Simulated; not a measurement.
Two isomers of C4H4O2: A = `C#CC(=O)OC`, B = `Oc1ccco1`.

Calculated with an electronic-structure code (gas phase, PBE0-D4/def2-TZVP geometries, no zero-point term in ΔE). CBS: MP2 limit from def2 TZ/QZ plus the TZ coupled-cluster correction, frozen cores. Functionals use def2-TZVPP. B3LYP here is the variant with VWN-RPA as its local correlation; programs differ in this. One conformer a species, not always the lowest.

A:

```xyz
10

C    -1.097    2.537    0.909
C    -0.530    1.601    0.421
C     0.192    0.516   -0.206
O     1.055    0.671   -1.026
O    -0.228   -0.665    0.247
C     0.435   -1.793   -0.322
H    -1.601    3.370    1.343
H     1.504   -1.755   -0.109
H     0.289   -1.817   -1.402
H    -0.018   -2.665    0.145
```

B:

```xyz
10

O     1.3818    1.6404    0.6538
C     0.5423    0.6853    0.2434
C     0.3789   -0.6308    0.5318
C    -0.7241   -1.0500   -0.2793
C    -1.1257    0.0319   -0.9768
O    -0.3456    1.1092   -0.6577
H     1.9906    1.2596    1.2921
H     0.9575   -1.2225    1.2222
H    -1.1558   -2.0370   -0.3285
H    -1.9000    0.2139   -1.7010
```

Q: Which isomer does CCSD(T)/CBS put lower? Give the gap. (An estimate is asked.)

A: the program gave: B, by 105.7 kJ/mol.

Q: Give E(B) − E(A) in kJ/mol with CCSD(T)/def2-TZVPP, BLYP-D4, B2PLYP, CCSD(T)/def2-SVP, B3LYP-D4, r2SCAN-D4, ωB97M-V. (Best estimate.)

A: Computed: CCSD(T)/def2-TZVPP -101.1, BLYP-D4 -86.0, B2PLYP -95.4, CCSD(T)/def2-SVP -94.7, B3LYP-D4 -101.2, r2SCAN-D4 -119.2, ωB97M-V -115.6. None reverses the order clearly.

Q: Does the order hold for the free energy at 298.15 K (harmonic terms from PBE0-D4)? (Best estimate.)

A: The calculation gave: Yes: G(B) − G(A) = -92.3 kJ/mol, for one conformer each.

Largest T1 diagnostic: 0.016.

In def2-TZVPP, CCSD(T) changes the Hartree–Fock value by −22.5 kJ/mol (the triples alone add −1.4 kJ/mol) and MP2 changes it by −30.8 kJ/mol. Leaving LDA and LC-ωPBE aside and taking each functional with its dispersion term where it has one, the values, not all of them listed here, spread over 50.0 kJ/mol, from HSE06-D4 to BLYP-D4. LDA lies −47.1 kJ/mol from PBE without D4.

Wall times of runs on species here (10 atoms): BLYP-D4/def2-TZVPP single point (2 runs), 1 to 1.1 s each; PBE0-D4/def2-TZVPP single point (2 runs), 1.3 to 1.4 s each; B3LYP-D4/def2-TZVPP single point (2 runs), 2.1 to 2.3 s each; B97M-V/def2-TZVPP single point (2 runs), 3 to 3.1 s each; PBE0-D4/def2-TZVP relaxation (2 runs), 13 to 14 s each; PBE0-D4/def2-TZVP vibrational analysis (2 runs), 74 to 78 s each. They ran on 4 threads of Intel Xeon Platinum 8488C. The hosts were shared with other jobs. The program was a development build.
